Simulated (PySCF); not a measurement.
Compound: nitrosyl chloride, ClNO.
Z-matrix (Å and degrees, PBE0-D3(BJ)/def2-SVP geometry), rows numbered from 1:
```
O 
N   1  1.1302
Cl  2  1.9605  1  114.04
```

Theory: PBE0-D3(BJ)/def2-SVP geometry optimisation, gas phase (PySCF).

Masses are those of the commonest isotopes; rigid-rotor values at the optimised geometry. 

(1) Give the principal moments of inertia and the rotational constants in MHz.

(2) What kind of rotor is it?

(3) Give the coordinates in the principal-axis frame, origin at the centre of mass.

(4) List the rotational levels J(Ka,Kc) to J = 3 (MHz).

(5) Predict some low-J microwave lines.

Results:

(1) Ia = 5.65, Ib = 87.36, Ic = 93.01 u·Å²; 505379 MHz·u·Å²/I gives A = 89431, B = 5785, C = 5434 MHz.

(2) A near-prolate asymmetric top: κ = (2 × 5785 − 89431 − 5434)/(89431 − 5434) = -0.99.

(3) The sense of each axis is arbitrary; atoms in the order of the calculation.
| atom | mass (u) | a (Å) | b (Å) | c (Å) |
| --- | --- | --- | --- | --- |
| O1 | 15.995 | -1.570 | -0.327 | 0.000 |
| N2 | 14.003 | -0.824 | 0.522 | 0.000 |
| Cl3 | 34.969 | 1.048 | -0.060 | 0.000 |

(4) Above 0(0,0):
J = 1: 1(0,1) 11219, 1(1,1) 94864, 1(1,0) 95216
J = 2: 2(0,2) 33655, 2(1,2) 116950, 2(1,1) 118005, 2(2,1) 368941, 2(2,0) 368943
J = 3: 3(0,3) 67307, 3(1,3) 150078, 3(1,2) 152187, 3(2,2) 402598, 3(2,1) 402603, 3(3,1) 821705, 3(3,0) 821705
The levels of one J sum to (2J + 1)J(J + 1)(A + B + C)/3.

(5) The dipole components are |μa| = 1.66 D, |μb| = 0.10 D, |μc| = 0.00 D; the mirror of this Cs structure is the ab plane, so μc vanishes by symmetry and there are no c-type lines. Intensities carry the squares of the components, which stand as 1.00 : 0.00 (a : b). Some lines, for components of 0.1 D or more:

```
type  branch         J(Ka,Kc)    MHz  lower level (cm⁻¹)
   a       Q  1(1,0) ← 1(1,1)    351               3.164
   a       Q  2(1,1) ← 2(1,2)   1054               3.901
   a       R  1(0,1) ← 0(0,0)  11219               0.000
   a       R  2(1,2) ← 1(1,1)  22086               3.164
   a       R  2(0,2) ← 1(0,1)  22436               0.374
   a       R  2(1,1) ← 1(1,0)  22789               3.176
```

Not checked by PBE0-D3(BJ)/def2-SVP frequencies. Constants of a rigid frame at the computed geometry: no zero-point averaging, no centrifugal distortion. Quadrupole hyperfine structure (14N, 35Cl) is left out.

Cost: the PBE0-D3(BJ)/def2-SVP geometry optimisation behind this (3 atoms in its input) took 4.6 s of wall time on one thread of Intel Xeon Platinum 8488C, with a peak memory of 0.26 GiB. The host was shared with other jobs, which can slow a run.
